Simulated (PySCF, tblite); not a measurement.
# C6H8: deprotonation, part 3 of 3

tblite 0.8.0 and PySCF 2.14.0. Atoms count from 0. The steps go on from the part before.

## 20. Geometry optimisation with GFN2-xTB

This step treats C6H7−, `C#CC1C[CH-]C1`.

The job: settings as JSON, then the geometry in Å.

```
{"job": {"kind": "relax", "xc": "GFN2-xTB", "basis": "xTB"}, "charge": -1, "multiplicity": 1}
C      2.856500    -0.342300    -0.132900
C      1.672600    -0.174900    -0.419200
C      0.296500    -0.009100    -0.659600
C     -0.682900    -0.996900    -0.013600
C     -1.531700     0.154400     0.537800
C     -0.432700     1.136400     0.102900
H      3.858900    -0.463500     0.075600
H      0.129300     0.079400    -1.736100
H     -0.186900    -1.580900     0.801500
H     -1.187400    -1.708500    -0.661600
H     -1.773000     0.131300     1.581100
H     -0.741500     1.984800    -0.487300
H      0.161700     1.493600     0.968700
```

The log of the run:

```text
step      E/eV     max force
  0    -446.46999    3.325
  1    -446.33726    9.823
  2    -446.66603    1.004
  3    -446.69332    0.586
  4    -446.71372    0.218
  5    -446.71987    0.210
  6    -446.72471    0.234
  7    -446.72907    0.176
  8    -446.73154    0.123
  9    -446.73276    0.084
 10    -446.73344    0.072
 11    -446.73391    0.054
 12    -446.73428    0.065
 13    -446.73466    0.066
 14    -446.73508    0.062
 15    -446.73556    0.055
 16    -446.73608    0.056
 17    -446.73662    0.061
 18    -446.73712    0.064
 19    -446.73754    0.054
 20    -446.73792    0.059
 21    -446.73833    0.061
 22    -446.73881    0.055
 23    -446.73927    0.061
 24    -446.73964    0.056
 25    -446.73993    0.042
 26    -446.74018    0.045
 27    -446.74040    0.035
 28    -446.74056    0.032
 29    -446.74070    0.029
 30    -446.74083    0.036
 31    -446.74094    0.033
 32    -446.74103    0.027
 33    -446.74115    0.029
 34    -446.74136    0.059
 35    -446.74175    0.089
 36    -446.74233    0.095
 37    -446.74287    0.067
 38    -446.74324    0.063
 39    -446.74353    0.050
 40    -446.74380    0.057
 41    -446.74408    0.053
 42    -446.74425    0.028
 43    -446.74431    0.017
 44    -446.74433    0.012
 45    -446.74435    0.014
 46    -446.74438    0.014
 47    -446.74440    0.008
```

The steps of the relaxation: (not every step is listed) (the energy doesn't fall at every step)

```
step  energy from step 0 (eV)  largest force (eV/Å)
   0                   0.0000                3.3253
   1                   0.1327                9.8235
   2                  -0.1960                1.0041
   3                  -0.2233                0.5855
   4                  -0.2437                0.2181
   5                  -0.2499                0.2098
   6                  -0.2547                0.2335
   7                  -0.2591                0.1762
   8                  -0.2615                0.1233
  11                  -0.2639                0.0537
  14                  -0.2651                0.0623
  17                  -0.2666                0.0607
  20                  -0.2679                0.0587
  23                  -0.2693                0.0609
  26                  -0.2702                0.0448
  29                  -0.2707                0.0293
  32                  -0.2710                0.0266
  35                  -0.2718                0.0887
  38                  -0.2733                0.0633
  41                  -0.2741                0.0535
  42                  -0.2743                0.0283
  43                  -0.2743                0.0172
  44                  -0.2743                0.0122
  45                  -0.2744                0.0140
  46                  -0.2744                0.0138
  47                  -0.2744                0.0085
```

Close pairs (by a distance rule), those that changed most:

```
  bond  before (Å)  after (Å)  change (Å)
C4–H10       1.071      1.128      +0.057
 C1–C2       1.407      1.436      +0.029
 C0–C1       1.229      1.203      -0.027
C5–H11       1.079      1.104      +0.025
 C0–H6       1.031      1.051      +0.020
 C3–C4       1.533      1.551      +0.018
 C2–C5       1.557      1.540      -0.017
 C3–H9       1.087      1.104      +0.017
```

The next job starts from the end point, and lists it.

## 21. Harmonic vibrations with GFN2-xTB

The job: settings as JSON, then the geometry in Å.

```
{"job": {"kind": "ir", "xc": "GFN2-xTB", "basis": "xTB"}, "charge": -1, "multiplicity": 1}
C      2.842886    -0.327611    -0.197901
C      1.675448    -0.177813    -0.444413
C      0.263973    -0.000213    -0.638603
C     -0.674740    -1.010735     0.046231
C     -1.619661     0.172892     0.379943
C     -0.419360     1.128799     0.154874
H      3.865025    -0.459285     0.010397
H      0.038987     0.080731    -1.708909
H     -0.155149    -1.521292     0.886416
H     -1.061320    -1.804296    -0.616060
H     -1.912512     0.152639     1.469285
H     -0.600537     2.053698    -0.419166
H      0.196305     1.416036     1.035193
```

The log of the run:

```text
mode    cm-1     km/mol
  1     119.6     12.61
  2     153.9      3.84
  3     231.1      0.84
  4     424.2      0.96
  5     433.0      7.58
  6     577.5      6.91
  7     615.0     20.39
  8     618.2     15.10
  9     770.5     11.59
 10     851.9      1.19
 11     918.9      1.42
 12     939.7      0.52
 13     976.1      0.17
 14     989.1     10.18
 15    1062.1      3.88
 16    1087.0     10.28
 17    1105.9      0.07
 18    1154.4     13.19
 19    1194.0      3.51
 20    1207.9      2.33
 21    1232.1     14.00
 22    1264.9     22.32
 23    1288.8      5.87
 24    1504.0     89.90
 25    1514.2      1.37
 26    2240.6    208.00
 27    2500.5    601.40
 28    2640.9     70.82
 29    2669.4    564.93
 30    2795.4    516.02
 31    2806.5     34.97
 32    2885.4    170.83
 33    3347.1     10.93
ZPE 263.894  H(298)-E 282.731  G(298)-E 186.617 kJ/mol  S 322.37 J/(mol K)
```

The strongest bands and the atoms that carry them (share of the mass-weighted mode):

| cm⁻¹ | km/mol | atoms |
| --- | --- | --- |
| 1504 | 89.9 | H9 24 %, H8 24 %, H11 22 %, H12 22 % |
| 2241 | 208.0 | C1 59 %, C0 32 % |
| 2500 | 601.4 | H10 86 % |
| 2641 | 70.8 | H8 44 %, H12 44 % |
| 2669 | 564.9 | H12 39 %, H8 38 % |
| 2795 | 516.0 | H9 45 %, H11 43 % |
| 2806 | 35.0 | H11 43 %, H9 41 % |
| 2885 | 170.8 | H7 91 % |

## 22. Single point (C6H7−, C#CC1C[CH-]C1, multiplicity 1): M06-2X/ma-def2-TZVP

Geometry: GFN2-xTB.

Settings changed since step 21:

```diff
@@ -1,2 +1,2 @@
-{"job": {"kind": "ir", "xc": "GFN2-xTB", "basis": "xTB"}, "charge": -1, "multiplicity": 1}
+{"job": {"kind": "sp", "xc": "M06-2X", "basis": "ma-def2-TZVP", "grid": 3}, "charge": -1, "multiplicity": 1}
 C      2.842886    -0.327611    -0.197901
```

The log of the run:

```text
coarse grid: 48384 points
cycle   1  E = -232.5646631629  dE =  1.058e+00  |g| = 5.593e-01  |ddm| = 5.271e+00
cycle   2  E = -231.6353367286  dE =  9.293e-01  |g| = 1.317e+00  |ddm| = 5.887e+03
cycle   3  E = -232.6249344055  dE = -9.896e-01  |g| = 3.405e-01  |ddm| = 5.886e+03
cycle   4  E = -232.6539034686  dE = -2.897e-02  |g| = 1.718e-01  |ddm| = 3.318e+00
cycle   5  E = -232.6614660943  dE = -7.563e-03  |g| = 9.436e-02  |ddm| = 4.768e+00
cycle   6  E = -232.6640687811  dE = -2.603e-03  |g| = 3.803e-02  |ddm| = 1.663e+00
cycle   7  E = -232.6645103740  dE = -4.416e-04  |g| = 3.542e-03  |ddm| = 1.616e+00
cycle   8  E = -232.6645152075  dE = -4.834e-06  |g| = 2.053e-03  |ddm| = 4.302e-01
final grid: 153368 points
cycle   9  E = -232.6657113475  dE = -1.222e-05  |g| = 3.149e-03  |ddm| = 4.216e-01
cycle  10  E = -232.6657106137  dE =  7.338e-07  |g| = 3.841e-03  |ddm| = 2.974e-01
cycle  11  E = -232.6657143185  dE = -3.705e-06  |g| = 4.158e-04  |ddm| = 4.413e-02
cycle  12  E = -232.6657143791  dE = -6.058e-08  |g| = 3.059e-04  |ddm| = 6.739e-02
cycle  13  E = -232.6657144192  dE = -4.008e-08  |g| = 9.442e-05  |ddm| = 5.745e-02
cycle  14  E = -232.6657144247  dE = -5.579e-09  |g| = 3.119e-05  |ddm| = 2.431e-02
converged SCF energy = -232.6657144247
```

Run time: 63 s. Hardware: 1 thread of Arm Neoverse N1, shared host; peak memory 0.69 GiB.

## 23. Single point (C6H7−, C#CC1C[CH-]C1, multiplicity 1): M06-2X/ma-def2-TZVP in dichloromethane

Geometry: GFN2-xTB.

Settings changed since step 22:

```diff
@@ -1,2 +1,2 @@
-{"job": {"kind": "sp", "xc": "M06-2X", "basis": "ma-def2-TZVP", "grid": 3}, "charge": -1, "multiplicity": 1}
+{"job": {"kind": "sp", "xc": "M06-2X", "basis": "ma-def2-TZVP", "grid": 3, "solvent": "dichloromethane"}, "charge": -1, "multiplicity": 1}
 C      2.842886    -0.327611    -0.197901
```

The log of the run:

```text
final grid: 153368 points
cycle   1  E = -232.7506837893  dE = -3.755e-03  |g| = 5.224e-02  |ddm| = 9.374e+00
cycle   2  E = -232.7504334041  dE =  2.504e-04  |g| = 6.920e-02  |ddm| = 1.781e+00
cycle   3  E = -232.7516467083  dE = -1.213e-03  |g| = 7.448e-03  |ddm| = 4.626e-01
cycle   4  E = -232.7516661079  dE = -1.940e-05  |g| = 5.172e-03  |ddm| = 2.007e-01
cycle   5  E = -232.7516767495  dE = -1.064e-05  |g| = 1.514e-03  |ddm| = 1.272e-01
cycle   6  E = -232.7516777111  dE = -9.616e-07  |g| = 4.026e-04  |ddm| = 2.836e-02
cycle   7  E = -232.7516778189  dE = -1.079e-07  |g| = 1.720e-04  |ddm| = 1.898e-02
cycle   8  E = -232.7516778403  dE = -2.141e-08  |g| = 4.777e-05  |ddm| = 1.277e-02
cycle   9  E = -232.7516778416  dE = -1.239e-09  |g| = 1.390e-05  |ddm| = 2.541e-03
converged SCF energy = -232.7516778416
```

Run time: 64 s. Hardware: 1 thread of Arm Neoverse N1, shared host; peak memory 0.77 GiB.

## 24. Deprotonation: M06-2X/ma-def2-TZVP

This step combines the energies above: geometries from GFN2-xTB, zero-point and thermal terms from GFN2-xTB.

The job: settings as JSON, then the geometry in Å.

```
{"job": {"kind": "ac", "level": {"xc": "M06-2X", "basis": "ma-def2-TZVP", "grid": 3, "solvents": ["dichloromethane"]}}, "charge": 0, "multiplicity": 1}
C      2.840285    -0.336207    -0.127593
C      1.683315    -0.183507    -0.396142
C      0.279015    -0.001475    -0.662817
C     -0.680445    -1.011557     0.006997
C     -1.528449     0.158201     0.526417
C     -0.421655     1.138116     0.111705
H      3.858455    -0.469371     0.086612
H      0.117810     0.070345    -1.741147
H     -0.195943    -1.574105     0.802725
H     -1.178069    -1.705839    -0.666934
H     -2.449476     0.296475    -0.037075
H     -1.766050     0.135223     1.587925
H     -0.733005     1.991494    -0.487131
H      0.172857     1.491259     0.952126
```

Output (the driver's rows laid out field by field):

```text
deprotonation site by site, M06-2X/ma-def2-TZVP // GFN2-xTB

row 1
  formula                 C6H7
  charge                  -1
  multiplicity            1
  smiles                  [CH-]=C=C1CCC1
  kept                    yes
  pieces                  1
  point_group             Cs
  atom                    2
  element                 C
  electronic              1636.59
  enthalpy                1599.44
  free_energy             1565.77
  solution                dichloromethane 1361.44
  vertical_detachment_ev  1.097
  share_gas               0.002066
  share_solution          dichloromethane 2.519e-10

row 2
  formula                 C6H7
  charge                  -1
  multiplicity            1
  smiles                  [C-]#CC1CCC1
  kept                    yes
  pieces                  1
  point_group             Cs
  atom                    0
  element                 C
  electronic              1611.2
  enthalpy                1581.27
  free_energy             1550.45
  solution                dichloromethane 1306.65
  share_gas               0.9979
  share_solution          dichloromethane 1.0

row 3
  formula                 C6H7
  charge                  -1
  multiplicity            1
  smiles                  C#C[C@H]1[CH-]CC1
  kept                    yes
  pieces                  1
  point_group             C1
  atom                    3
  element                 C
  electronic              1737.62
  enthalpy                1696.84
  free_energy             1664.22
  solution                dichloromethane 1448.41
  vertical_detachment_ev  0.848
  share_gas               1.168e-20
  share_solution          dichloromethane 1.461e-25

row 4
  formula                 C6H7
  charge                  -1
  multiplicity            1
  smiles                  C#CC1C[CH-]C1
  kept                    yes
  pieces                  1
  point_group             Cs
  atom                    4
  element                 C
  electronic              1741.83
  enthalpy                1701.17
  free_energy             1668.99
  solution                dichloromethane 1455.14
  vertical_detachment_ev  0.713
  share_gas               1.705e-21
  share_solution          dichloromethane 9.676e-27
```

Wall time 17 min (1 thread of Arm Neoverse N1, shared host); peak memory 0.77 GiB.

Some single points behind these values are not shown above.

Energy needed to remove a proton (kJ/mol, gas phase, 298 K for the thermal columns):

```
site            product  electronic  enthalpy  free energy
  C2     [CH-]=C=C1CCC1      1636.6    1599.4       1565.8
  C0       [C-]#CC1CCC1      1611.2    1581.3       1550.5
  C3  C#C[C@H]1[CH-]CC1      1737.6    1696.8       1664.2
  C4      C#CC1C[CH-]C1      1741.8    1701.2       1669.0
```

Free energies in a continuum (kJ/mol, same sign; the bare proton is left unsolvated, so these are no solution acidities or basicities): dichloromethane: C2 1361.4, C0 1306.7, C3 1448.4, C4 1455.1.

## 25. Outcome

This closing draws on all 3 parts.

| quantity | value |
| --- | --- |
| strongest single infrared mode (GFN2-xTB) | 3023 cm⁻¹, 88 km/mol |
| zero-point energy (GFN2-xTB) | 74.3 kcal/mol |
| ΔH of deprotonation, C2 (M06-2X/ma-def2-TZVP) | 1599.4 kJ/mol |
| ΔH of deprotonation, C0 (M06-2X/ma-def2-TZVP) | 1581.3 kJ/mol |
| ΔH of deprotonation, C3 (M06-2X/ma-def2-TZVP) | 1696.8 kJ/mol |
| ΔH of deprotonation, C4 (M06-2X/ma-def2-TZVP) | 1701.2 kJ/mol |

In words: All 36 modes are real, so the xTB geometry is a minimum. The strongest single mode, at 3023 cm⁻¹, is carried by H8, H13, H11. GFN2-xTB is a fitted tight-binding method: band positions and strengths are rough. Its intensities can rank the bands wrongly. At M06-2X/ma-def2-TZVP the ΔH of deprotonation runs from 1581.3 kJ/mol (C0) to 1701.2 kJ/mol (C4).
